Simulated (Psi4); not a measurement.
Dimer: CH4O (SMILES CO) (first 6 atoms) with CH4O (SMILES CO); geometry from B3LYP-D3(BJ)/def2-TZVP, rigid monomers moved along the line of their centres of mass till O2···H12 is 2.16 Å.
(charge 0, multiplicity 1):
```xyz
12

C      0.305    -0.593    -0.152
O     -0.633     0.239     0.535
H      0.065    -1.653    -0.036
H      1.276    -0.406     0.301
H      0.355    -0.342    -1.215
H     -1.512     0.089     0.173
C      0.519     0.506     4.202
O     -0.171    -0.523     3.519
H      1.429     0.819     3.674
H      0.811     0.115     5.177
H     -0.107     1.392     4.361
H     -0.421    -0.194     2.641
```

Computed with SAPT0/jun-cc-pV(D+d)Z (Psi4 1.11).

Task: Give the four SAPT terms and the total, and say what mostly holds the pair together.

Result: electrostatics -272.8, exchange 149.9, induction -53.7, dispersion -54.7, total -231.3 meV; the largest attraction is electrostatics.
